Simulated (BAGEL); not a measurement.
**triplet [C3HN2]− at 3 levels**

Wanted: a comparison of 3 runs (ROHF/6-31G*, ROHF/cc-pVDZ, UHF/cc-pVDZ) of triplet [C3HN2]−. 

Program for the calculation: BAGEL 1.2.2.

**1. The system as given**

[C3HN2]− has 6 atoms, charge -1, and is taken as a triplet. As SMILES of the parent species, `N#C[CH-]C#N`. The shape is that of a GFN2-xTB optimisation. That shape belongs to the parent species and isn't relaxed for this state.

Bond lengths: N1–C2 1.167 Å, C2–C3 1.365 Å, C3–C4 1.366 Å, C4–N5 1.167 Å, C3–H6 1.086 Å. Angles: N1–C2–C3 178.4°, C2–C3–C4 122.9°, C3–C4–N5 178.4°, C2–C3–H6 118.6°, C4–C3–H6 118.5°.

**2. A single-point energy at ROHF/6-31G(d) (density fitting with qzvpp-jkfit, spherical functions) (run 1)**

The input, hf.json:

```json
{ "bagel": [

{
  "title": "molecule",
  "basis": "6-31gs.json",
  "df_basis": "qzvpp-jkfit",
  "angstrom": true,
  "geometry": [
    { "atom": "N", "xyz": [       0.976030,      -2.118080,       0.375780 ] },
    { "atom": "C", "xyz": [       0.469190,      -1.067360,       0.359240 ] },
    { "atom": "C", "xyz": [      -0.129740,       0.159560,       0.377720 ] },
    { "atom": "C", "xyz": [      -0.334190,       0.902640,      -0.749590 ] },
    { "atom": "N", "xyz": [      -0.521970,       1.560920,      -1.694320 ] },
    { "atom": "H", "xyz": [      -0.459320,       0.562320,       1.331180 ] }
  ]
},

{
  "title": "rohf",
  "charge": -1,
  "nopen": 2
},

{
  "title": "print",
  "file": "orbitals.molden",
  "orbitals": true
}

]}
```

The basis set 6-31G* is read from a file made from the Basis Set Exchange's data (not shown).

Command:

```
BAGEL_NUM_THREADS=1 BAGEL hf.json > hf.out
```

Standard output:

```text
* using 1 threads per process

  ===============================================================
  ===============================================================

  *** Geometry ***

  { "atom" : "N", "xyz" : [      1.844429,     -4.002591,      0.710121 ] },
  { "atom" : "C", "xyz" : [      0.886641,     -2.017018,      0.678865 ] },
  { "atom" : "C", "xyz" : [     -0.245173,      0.301525,      0.713787 ] },
  { "atom" : "C", "xyz" : [     -0.631528,      1.705742,     -1.416520 ] },
  { "atom" : "N", "xyz" : [     -0.986380,      2.949711,     -3.201801 ] },
  { "atom" : "H", "xyz" : [     -0.867989,      1.062631,      2.515566 ] },

  Number of auxiliary basis functions:      397

  Since a DF basis is specified, we compute 2- and 3-index integrals:
    o Being stored without compression. Storage requirement is 0.016 GB

  Number of basis functions:       72
  Number of electrons      :       33

    * METHOD: MOLECULE                             0.23

  *** Open-shell HF ***

  === Nuclear Repulsion ===
   118.3167406064

      * DIIS with orbital gradients will be used.

  === ROHF iteration (6-31gs.json) ===
      0       -222.58046485          0.05219531           0.09
      1       -222.64928530          0.05452673           0.09
      2       -222.64975584          0.05318162           0.10
      3       -222.89681205          0.00267187           0.09
      4       -222.89752232          0.00097610           0.09
      5       -222.89796959          0.00048867           0.09
      6       -222.89817825          0.00024004           0.09
      7       -222.89828792          0.00009279           0.09
      8       -222.89835903          0.00004844           0.09
      9       -222.89837463          0.00002870           0.09
[... 27 lines of this table left out ...]
     37       -222.89838725          0.00000003           0.10
     38       -222.89838725          0.00000002           0.09
     39       -222.89838725          0.00000001           0.09
     40       -222.89838725          0.00000001           0.09
    * SCF iteration converged.

    * S^2 (ROHF) is 2.0000

    * Permanent dipole moment:
           (    0.248273,    -0.302957,    -0.730123) a.u.

    * METHOD: ROHF                                 4.02

    * METHOD: PRINT                                0.02

  ===============================================================
```

It took 4.5 s on 1 thread of Arm Neoverse N1, shared host; peak memory 0.086 GiB.

**3. A single-point energy at ROHF/cc-pVDZ (density fitting with qzvpp-jkfit) (run 2)**

The input, input.json:

```json
{ "bagel": [

{
  "title": "molecule",
  "basis": "cc-pvdz.json",
  "df_basis": "qzvpp-jkfit",
  "angstrom": "true",
  "geometry": [
    { "atom": "N", "xyz": [       0.976030,      -2.118080,       0.375780 ] },
    { "atom": "C", "xyz": [       0.469190,      -1.067360,       0.359240 ] },
    { "atom": "C", "xyz": [      -0.129740,       0.159560,       0.377720 ] },
    { "atom": "C", "xyz": [      -0.334190,       0.902640,      -0.749590 ] },
    { "atom": "N", "xyz": [      -0.521970,       1.560920,      -1.694320 ] },
    { "atom": "H", "xyz": [      -0.459320,       0.562320,       1.331180 ] }
  ]
},

{ "title": "rohf", "charge": -1, "nopen": 2 },

{ "title": "print", "file": "orbitals.molden", "orbitals": "true" }

]}
```

The basis set cc-pVDZ is read from a file made from the Basis Set Exchange's data (not shown).

Command:

```
BAGEL_NUM_THREADS=1 BAGEL input.json > input.out
```

Standard output:

```text
* using 1 threads per process

  ===============================================================
  ===============================================================

  *** Geometry ***

  { "atom" : "N", "xyz" : [      1.844429,     -4.002591,      0.710121 ] },
  { "atom" : "C", "xyz" : [      0.886641,     -2.017018,      0.678865 ] },
  { "atom" : "C", "xyz" : [     -0.245173,      0.301525,      0.713787 ] },
  { "atom" : "C", "xyz" : [     -0.631528,      1.705742,     -1.416520 ] },
  { "atom" : "N", "xyz" : [     -0.986380,      2.949711,     -3.201801 ] },
  { "atom" : "H", "xyz" : [     -0.867989,      1.062631,      2.515566 ] },

  Number of auxiliary basis functions:      397

  Since a DF basis is specified, we compute 2- and 3-index integrals:
    o Being stored without compression. Storage requirement is 0.018 GB

  Number of basis functions:       75
  Number of electrons      :       33

    * METHOD: MOLECULE                             0.24

  *** Open-shell HF ***

  === Nuclear Repulsion ===
   118.3167406064

      * DIIS with orbital gradients will be used.

  === ROHF iteration (cc-pvdz.json) ===
      0       -222.64748071          0.03790114           0.10
      1       -222.73291445          0.04229351           0.10
      2       -222.73316582          0.04021170           0.10
      3       -222.91975231          0.00300854           0.10
      4       -222.92133392          0.00113248           0.10
      5       -222.92211112          0.00066233           0.10
      6       -222.92271115          0.00041319           0.10
      7       -222.92305992          0.00023512           0.10
      8       -222.92322658          0.00014598           0.10
      9       -222.92329518          0.00008333           0.10
[... 22 lines of this table left out ...]
     32       -222.92333154          0.00000002           0.10
     33       -222.92333154          0.00000001           0.10
     34       -222.92333154          0.00000001           0.10
     35       -222.92333154          0.00000001           0.10
    * SCF iteration converged.

    * S^2 (ROHF) is 2.0000

    * Permanent dipole moment:
           (    0.065020,    -0.084083,    -0.180009) a.u.

    * METHOD: ROHF                                 3.73

    * METHOD: PRINT                                0.02

  ===============================================================
```

It took 4.2 s on 1 thread of Arm Neoverse N1, shared host; peak memory 0.088 GiB.

**4. The energy at UHF/cc-pVDZ (density fitting with qzvpp-jkfit) (run 3)**

The input, input.json:

```json
{ "bagel" : [

{
  "title" : "molecule",
  "basis" : "cc-pvdz.json",
  "df_basis" : "qzvpp-jkfit",
  "angstrom" : "true",
  "geometry" : [
    { "atom" : "N", "xyz" : [    0.976030,   -2.118080,    0.375780 ] },
    { "atom" : "C", "xyz" : [    0.469190,   -1.067360,    0.359240 ] },
    { "atom" : "C", "xyz" : [   -0.129740,    0.159560,    0.377720 ] },
    { "atom" : "C", "xyz" : [   -0.334190,    0.902640,   -0.749590 ] },
    { "atom" : "N", "xyz" : [   -0.521970,    1.560920,   -1.694320 ] },
    { "atom" : "H", "xyz" : [   -0.459320,    0.562320,    1.331180 ] }
  ]
},
{
  "title" : "uhf",
  "charge" : -1,
  "nopen" : 2
},
{
  "title" : "print",
  "file" : "orbitals.molden",
  "orbitals" : "true"
}

]}
```

The basis set cc-pVDZ is read from a file made from the Basis Set Exchange's data (not shown).

Command:

```
BAGEL_NUM_THREADS=1 BAGEL input.json > input.out
```

Standard output:

```text
* using 1 threads per process

  ===============================================================
  ===============================================================

  *** Geometry ***

  { "atom" : "N", "xyz" : [      1.844429,     -4.002591,      0.710121 ] },
  { "atom" : "C", "xyz" : [      0.886641,     -2.017018,      0.678865 ] },
  { "atom" : "C", "xyz" : [     -0.245173,      0.301525,      0.713787 ] },
  { "atom" : "C", "xyz" : [     -0.631528,      1.705742,     -1.416520 ] },
  { "atom" : "N", "xyz" : [     -0.986380,      2.949711,     -3.201801 ] },
  { "atom" : "H", "xyz" : [     -0.867989,      1.062631,      2.515566 ] },

  Number of auxiliary basis functions:      397

  Since a DF basis is specified, we compute 2- and 3-index integrals:
    o Being stored without compression. Storage requirement is 0.018 GB

  Number of basis functions:       75
  Number of electrons      :       33

    * METHOD: MOLECULE                             0.24

  *** Open-shell HF ***

  === Nuclear Repulsion ===
   118.3167406064

      * DIIS with orbital gradients will be used.

  === UHF iteration (cc-pvdz.json) ===
      0       -222.64748071          0.03790114           0.10
      1       -222.75633351          0.04083755           0.10
      2       -222.77824367          0.03724137           0.10
      3       -222.93787116          0.00218273           0.10
      4       -222.94288236          0.00094481           0.10
      5       -222.94517439          0.00061479           0.10
      6       -222.94760881          0.00051367           0.10
      7       -222.95004911          0.00028619           0.10
      8       -222.95059080          0.00010647           0.10
      9       -222.95062339          0.00005480           0.10
[... 24 lines of this table left out ...]
     34       -222.95062995          0.00000003           0.10
     35       -222.95062995          0.00000002           0.10
     36       -222.95062995          0.00000001           0.10
     37       -222.95062995          0.00000001           0.10
    * SCF iteration converged.

    * S^2 (UHF) is 2.3145

    * Permanent dipole moment:
           (    0.086199,    -0.109159,    -0.243431) a.u.

    * METHOD: UHF                                  3.89

    * METHOD: PRINT                                0.02

  ===============================================================
```

Wall time 4.5 s (1 thread of Arm Neoverse N1, shared host); peak memory 0.088 GiB.

**5. All runs side by side**

```
run                                                                level  energy (Eh)   ⟨S²⟩  wall time
  1  ROHF/6-31G* (density fitting with qzvpp-jkfit, spherical functions)  -222.898387  2.000      4.5 s
  2                      ROHF/cc-pVDZ (density fitting with qzvpp-jkfit)  -222.923332  2.000      4.2 s
  3                       UHF/cc-pVDZ (density fitting with qzvpp-jkfit)  -222.950630  2.314      4.5 s
```

**6. Summary of results**

| quantity | value |
| --- | --- |
| run 3: total energy | -222.95063 Eh |
| run 3: ⟨S²⟩ | 2.314 |

Spin contamination of the reference: run 3 ⟨S²⟩ = 2.31. All runs together took 13 s, the longest 4.5 s.
